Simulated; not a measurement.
Input file:

```yaml
crystal:
  periodic: [false, false, false]
  atoms:
    - {symbol: Zr, position_ang: [0.000000, 0.000000, 0.000000]}
    - {symbol: Si, position_ang: [0.000000, 0.000000, 2.250000]}
basis:
  gaussian: {orbitals: def2-SVP}
total_charge: 1
magnetization: {spin_polarized: true, initial_magnetization: 5}
hamiltonian: {xc: {name: r2SCANh}}
```

```sh
$ dft run in.yaml --threads 1 --pin off --events-out ev --progress --plain --max-ram 2393MiB
```

Roughly how long does this take on 1 thread of Arm Neoverse V1, shared host, and how much host memory?

7 s wall and 0.17 GiB.

```
496 factors; integrals over basis functions are off by at most 7.4e-4 eV
mean field evaluation 1: about -9139.8029 eV, gradient 1.9e1 eV
mean field evaluation 2: about -9137.9852 eV, gradient 2.4e1 eV
mean field evaluation 4: about -9142.4624 eV, gradient 1.1e0 eV
mean field evaluation 8: about -9142.4742 eV, gradient 2.3e-2 eV
mean field evaluation 16: about -9142.4742 eV, gradient 4.5e-5 eV
mean field -9142.47421077 eV, -335.9797302541 hartree, gradient 4.7e-6 eV, S^2 8.752285; 3 other end points of the search recorded, 0 dependent functions left out
reference -9142.47422866 eV, -335.9797309115 hartree; 15, 10 occupied and 34, 39 virtual orbitals, 496 factors
Total energy: -9142.47422866 eV, -335.9797309115 hartree
```
